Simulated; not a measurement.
Input (BHLYP/def2-TZVPD):

Input:
```yaml
crystal:
  periodic: [false, false, false]
  atoms:
    - {symbol: C, position_ang: [-0.01241639, 1.32206426, -0.15805984]}
    - {symbol: O, position_ang: [0.00414915, 0.05348056, 0.61048173]}
    - {symbol: C, position_ang: [0.00797392, -1.09297501, -0.17315524]}
    - {symbol: H, position_ang: [0.86116398, 1.24654712, -0.85628355]}
    - {symbol: H, position_ang: [-0.89501764, 1.23163680, -0.84304143]}
    - {symbol: H, position_ang: [0.02047670, -1.98820923, 0.47696201]}
    - {symbol: H, position_ang: [-0.88196323, -1.15369441, -0.83042416]}
    - {symbol: H, position_ang: [0.88880180, -1.13866028, -0.84377624]}
basis:
  gaussian:
    orbitals: def2-TZVPD
hamiltonian:
  xc: {name: BHLYP}
total_charge: -1
output: {forces: true}
```

Output:

```
WARN dft: RAYON_NUM_THREADS=4 ignored (pool sized by the plan → 4); use --threads N
Functional definition: BHLYP
integrals: 0.05 GiB planned
920 factors; their error is unknown
mean field: 0.62 GiB planned
mean field evaluation 1: about -4197.4043 eV, gradient 2.6e1 eV
mean field evaluation 2: about -4197.3600 eV, gradient 2.7e1 eV
mean field evaluation 4: about -4199.1195 eV, gradient 7.8e-1 eV
mean field evaluation 8: about -4199.1320 eV, gradient 1.1e-1 eV
mean field evaluation 16: about -4199.1321 eV, gradient 2.3e-5 eV
mean field -4199.13208038 eV, -154.3152576799 hartree, gradient 2.3e-5 eV, S^2 0.000000; 0 other end points of the search recorded, 0 dependent functions left out
the calculation of the forces begins
reference -4199.13226002 eV, -154.3152642818 hartree; 13, 13 occupied and 146, 146 virtual orbitals, 920 factors
Total energy: -4199.13226002 eV, -154.3152642818 hartree
Atom 0 at    -0.012416     1.322064    -0.158060 Å, force     0.002224    -0.512590    -0.282247 eV/Å
Atom 1 at     0.004149     0.053481     0.610482 Å, force    -0.003250    -0.112385    -0.557534 eV/Å
Atom 2 at     0.007974    -1.092975    -0.173155 Å, force    -0.000529     0.098466     0.040775 eV/Å
Atom 3 at     0.861164     1.246547    -0.856284 Å, force    -0.249351     0.064478     0.242789 eV/Å
Atom 4 at    -0.895018     1.231637    -0.843041 Å, force     0.251853     0.068733     0.239010 eV/Å
Atom 5 at     0.020477    -1.988209     0.476962 Å, force    -0.004065     0.303662    -0.197241 eV/Å
Atom 6 at    -0.881963    -1.153694    -0.830424 Å, force     0.250838     0.046934     0.255344 eV/Å
Atom 7 at     0.888802    -1.138660    -0.843776 Å, force    -0.247720     0.042701     0.259103 eV/Å
Dipole moment:     0.008005    -1.165883    -0.251145 e Å
```
